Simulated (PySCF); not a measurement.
Isomers of C8H8O, from PBE0-D3(BJ)/def2-SVP geometry optimisation, gas phase in PySCF. One conformer each, no zero-point energy, no frequencies.

Problem. Which isomer lies lowest at this level?
A. `[CH3:1][c:2]1[cH:3][cH:4][c:5]([CH:6]=[O:7])[cH:8][cH:9]1` with C4–C5–C6–O7 0°: A = 4992, B = 987.7, C = 828.9 MHz, dipole 3.73 D
B. `[CH3:1][C:2](=[O:3])[c:4]1[cH:5][cH:6][cH:7][cH:8][cH:9]1` with C1–C2–C4–C5 1° (acetophenone): A = 3697, B = 1219, C = 922.1 MHz, dipole 2.93 D
C. `[cH:1]1[cH:2][cH:3][c:4]2[c:5]([cH:6]1)[CH2:7][O:8][CH2:9]2` with C4–C5–C7–O8 8°, C5–C7–O8–C9 -14°, C7–O8–C9–C4 14°, C3–C4–C9–O8 173° (phthalan): A = 3730, B = 1506, C = 1089 MHz, dipole 1.44 D
D. `Cc1cccccc1=O`: A = 2657, B = 1617, C = 1012 MHz, dipole 3.71 D
E. `[O:1]=[CH:2][CH2:3][c:4]1[cH:5][cH:6][cH:7][cH:8][cH:9]1` with O1–C2–C3–C4 -125°, C2–C3–C4–C5 -99°: A = 4092, B = 980.6, C = 857.4 MHz, dipole 2.62 D
F. `[CH:1]#[C:2]/[CH:3]=[CH:4]/[CH:5]=[CH:6]/[C:7]([CH3:8])=[O:9]` with C3–C4–C5–C6 180°, C5–C6–C7–C8 180°: A = 8319, B = 506.1, C = 478.5 MHz, dipole 2.75 D

Solution. B. That is acetophenone, `CC(=O)c1ccccc1`, 2.8 kcal/mol below the next.

```tsv
SMILES	mapped SMILES	E (Eh)	relative (kcal/mol)	relative (kJ/mol)	dipole (D)
CC(=O)c1ccccc1	[CH3:1][C:2](=[O:3])[c:4]1[cH:5][cH:6][cH:7][cH:8][cH:9]1	-384.18373	0.0	0.0	2.93
Cc1ccc(C=O)cc1	[CH3:1][c:2]1[cH:3][cH:4][c:5]([CH:6]=[O:7])[cH:8][cH:9]1	-384.17931	2.8	11.6	3.73
c1ccc2c(c1)COC2	[cH:1]1[cH:2][cH:3][c:4]2[c:5]([cH:6]1)[CH2:7][O:8][CH2:9]2	-384.16912	9.2	38.4	1.44
O=CCc1ccccc1	[O:1]=[CH:2][CH2:3][c:4]1[cH:5][cH:6][cH:7][cH:8][cH:9]1	-384.16790	9.9	41.5	2.62
Cc1cccccc1=O	[CH3:1][c:2]1[cH:3][cH:4][cH:5][cH:6][cH:7][c:8]1=[O:9]	-384.14318	25.4	106.5	3.71
C#C/C=C/C=C/C(C)=O	[CH:1]#[C:2]/[CH:3]=[CH:4]/[CH:5]=[CH:6]/[C:7]([CH3:8])=[O:9]	-384.06404	75.1	314.3	2.75
```

As drawn, the lowest has an aromatic ring, which the highest lacks; the highest has a C≡C bond and a C=C bond outside aromatic rings, which the lowest lacks.

Timing: 6 timed runs behind this (PBE0-D3(BJ)/def2-SVP geometry optimisation; inputs of 17 atoms) took 49 s to 2.5 min of wall time each (median 84 s), on one thread of Intel Xeon Platinum 8488C (where recorded). Some hosts were shared with other jobs.
